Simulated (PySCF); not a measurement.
# One shape, several levels: CH2NO (SMILES C=N[O])

Aim: a comparison of 6 runs (UHF/cc-pV(D+d)Z, UHF/6-31G**, UHF/pob-TZVP, USCS-MP2/pcseg-3, URI-MP2/6-31+G*) of CH2NO. The job is set up through a Python script.

The calculation is run with PySCF 2.14.0.

3 further runs of the same task are left out: 1 that didn't finish, 2 set aside as unsound or not needed.

### Step 1. Starting point

CH2NO has 5 atoms, charge 0, and is taken as a doublet. As SMILES, `C=N[O]`. Geometry: relaxed at GFN2-xTB.

Bond lengths: C1–N2 1.249 Å, N2–O3 1.213 Å, C1–H4 1.088 Å, C1–H5 1.076 Å. Angles: C1–N2–O3 141.9°, N2–C1–H4 123.2°, N2–C1–H5 118.4°, H4–C1–H5 118.4°.

### Step 2. The stability of the SCF solution at UHF/cc-pV(D+d)Z (density fitting with aug-cc-pvtz-jkfit) (run 1)

Input file run.py:

```python
# C=N[O]
from pyscf import gto

mol = gto.M(
    atom='''
C
N 1 1.249153
O 2 1.212852 1 141.93609
H 1 1.088063 2 123.19773 3 0.12063
H 1 1.076071 4 118.4463 2 179.89329
''',
    basis='cc-pv(d+d)z',
    charge=0,
    max_memory=1860,
    verbose=4,
    spin=1,
)

hf = mol.UHF()
hf = hf.density_fit(auxbasis='aug-cc-pvtz-jkfit')
hf.kernel()
if not hf.converged:
    hf = hf.newton().run(hf.mo_coeff, hf.mo_occ)

etot = hf.e_tot
print(f'total energy: {etot:.8f} hartree')
mo_i, mo_e, stable_i, stable_e = hf.stability(internal=True, external=True, return_status=True)
print('stable: internal', stable_i, 'external', stable_e)
```

On the command line:

```console
OMP_NUM_THREADS=1 python run.py
```

The log of the run:

```text
PySCF version 2.14.0

[... 118 lines left out ...]
converged SCF energy = -168.249600716202  <S^2> = 0.94354534  2S+1 = 2.18499
total energy: -168.24960072 hartree
[... 6 lines left out ...]
stable: internal True external True
```

It took 2.4 s on 1 thread of Intel Xeon 6975P-C (Granite Rapids), shared host; peak memory 0.14 GiB.

### Step 3. Energy and forces at UHF/6-31G(d,p) (sfX2C, Cartesian functions) (run 2)

Input file input.py:

```python
# C=N[O]
from pyscf import gto

molecule = gto.M(
    atom='''
C     -0.680963     0.553746    -0.297235
N      1.232045    -0.283081     0.803833
O      2.494136    -2.182048     1.036477
H     -1.839252    -0.581431    -1.561141
H     -1.205967     2.492813     0.018085
''',
    unit='bohr',
    symmetry=True,
    charge=0,
    verbose=4,
    basis='6-31g**',
    cart=True,
    spin=1,
    max_memory=1860,
)

myscf = molecule.UHF()
myscf = myscf.x2c()
myscf.max_cycle = 100
myscf = myscf.newton()
myscf.kernel()

energy = myscf.e_tot
print('E = %.10f Eh' % energy)
grad = myscf.nuc_grad_method().kernel()
myscf.analyze()
```

On the command line:

```console
OMP_NUM_THREADS=1 python input.py
```

The log of the run:

```text
PySCF version 2.14.0

[... 76 lines left out ...]
converged SCF energy = -168.327183600054  <S^2> = 0.95866138  2S+1 = 2.1987827
[... 14 lines left out ...]
Nuclear Repulsion Energy =              65.778315813012199
[... 1 line left out ...]
Two-electron Energy =                  125.283604998953109
[... 1 line left out ...]
DFT Exchange-Correlation Energy =      -20.694662447461411
[... 4 lines left out ...]
MO #2   energy= -15.7160254073893  | -15.6868883838208  occ= 1 | 1
[... 2 lines left out ...]
MO #55  energy= 4.71164944433333   | 4.70343606387788   occ= 0 | 0
[... 79 lines left out ...]
Dipole moment(X, Y, Z, Debye): -2.02592,  1.31757, -1.00879
```

Run time: 1.8 s. Hardware: 1 thread of Intel Xeon 6975P-C (Granite Rapids), shared host; peak memory 0.14 GiB.

Runs 3 to 5 aren't shown in full; the table further down has their settings and results.

### Step 4. The energy at URI-MP2/6-31+G(d) (density fitting, spherical functions) (run 6)

Input file input.py:

```python
# C=N[O]
from pyscf import gto, mp

molecule = gto.M(
    atom='''
C   -0.360350   0.293030  -0.157290
N    0.651970  -0.149800   0.425370
O    1.319840  -1.154690   0.548480
H   -0.973290  -0.307680  -0.826120
H   -0.638170   1.319140   0.009570
''',
    basis='6-31+g*',
    max_memory=1860,
    verbose=4,
    charge=0,
    spin=1,
)

mf = molecule.UHF()
mf = mf.density_fit()
mf.max_cycle = 100
mf.kernel()

pt = mp.MP2(mf, frozen=3).density_fit().run()
e_final = pt.e_tot
print('E = %.10f Eh' % e_final)
dip = mf.dip_moment()
pop, q = mf.mulliken_pop()
```

On the command line:

```console
OMP_NUM_THREADS=1 python input.py
```

The log of the run:

```text
PySCF version 2.14.0

[... 122 lines left out ...]
converged SCF energy = -168.238212074451  <S^2> = 0.96229852  2S+1 = 2.2020886
[... 1 line left out ...]
******** <class 'pyscf.mp.dfump2.DFUMP2'> ********
nocc = (np.int64(9), np.int64(8)), nmo = (55, 55)
frozen orbitals 3
E(DFUMP2) = -168.675677606484  E_corr = -0.437465532032905
E(SCS-DFUMP2) = -168.658448473782  E_corr = -0.420236399330261
E_corr(same-spin) = -0.120833352818336
E_corr(oppo-spin) = -0.316632179214568
E = -168.6756776065 Eh
Dipole moment(X, Y, Z, Debye): -2.15618,  1.38769, -1.07946
 ** Mulliken pop       alpha | beta **
pop of  0 C 1s        0.99884 | 0.99883
pop of  0 C 2s        0.32474 | 0.33980
pop of  0 C 3s        0.25599 | 0.33749
[... 55 lines of this table left out ...]
In total            12.00000 | 11.00000
 ** Mulliken atomic charges   ( Nelec_alpha | Nelec_beta ) **
charge of  0C =     -0.37158  (     2.86775      3.50383 )
charge of  1N =      0.07630  (     3.85252      3.07118 )
charge of  2O =     -0.15477  (     4.42937      3.72540 )
charge of  3H =      0.22462  (     0.43620      0.33918 )
charge of  4H =      0.22542  (     0.41416      0.36042 )
```

Run time: 0.68 s. Hardware: 1 thread of Intel Xeon 6975P-C (Granite Rapids), shared host; peak memory 0.13 GiB.

### Step 5. The series

```csv
run,level,task,integral approximation,energy (Eh),dipole moment (D) of the reference,HOMO energy (eV),LUMO energy (eV),wall time
1,UHF/cc-pV(D+d)Z (density fitting with aug-cc-pvtz-jkfit),stability,aug-cc-pvtz-jkfit,-168.249601,2.54,-10.81,3.13,2.4 s
2,"UHF/6-31G** (sfX2C, Cartesian functions)",gradient,none,-168.327184,2.62,-10.85,3.28,1.8 s
3,UHF/pob-TZVP,gradient,none,-168.249133,3.07,-10.83,3.17,2.4 s
4,UHF/pob-TZVP (sfX2C),gradient,none,-168.340104,3.07,-10.83,3.17,2.6 s
5,USCS-MP2/pcseg-3 (density fitting with aug-cc-pvtz-jkfit),energy,aug-cc-pvtz-jkfit,-168.899344,2.65,-10.97,1.68,5.4 s
6,"URI-MP2/6-31+G* (density fitting, spherical functions)",energy,auto,-168.675678,2.78,-10.99,1.67,0.68 s
```

### Step 6. Outcome

| quantity | value |
| --- | --- |
| run 6: total energy | -168.67568 Eh |
| run 6: dipole moment (Hartree–Fock density) | 2.78 D |
| run 6: HOMO energy (Hartree–Fock orbitals) (highest over α and β) | -10.99 eV |
| run 6: LUMO energy (Hartree–Fock orbitals) (lowest over α and β) | 1.67 eV |
| run 6: correlation energy (3 core orbitals frozen) | -437.5 mEh |
| run 6: ⟨S²⟩ of the reference determinant | 0.962 |

Over runs 1, 2, 3, 4 the dipole moment (its size) runs from 2.54 D (UHF/cc-pV(D+d)Z) to 3.07 D (UHF/pob-TZVP). Spin contamination of the reference: run 4 ⟨S²⟩ = 0.98, run 3 ⟨S²⟩ = 0.98, run 6 ⟨S²⟩ = 0.96, run 5 ⟨S²⟩ = 0.96, run 2 ⟨S²⟩ = 0.96, run 1 ⟨S²⟩ = 0.94. All runs together took 15 s, the longest 5.4 s.
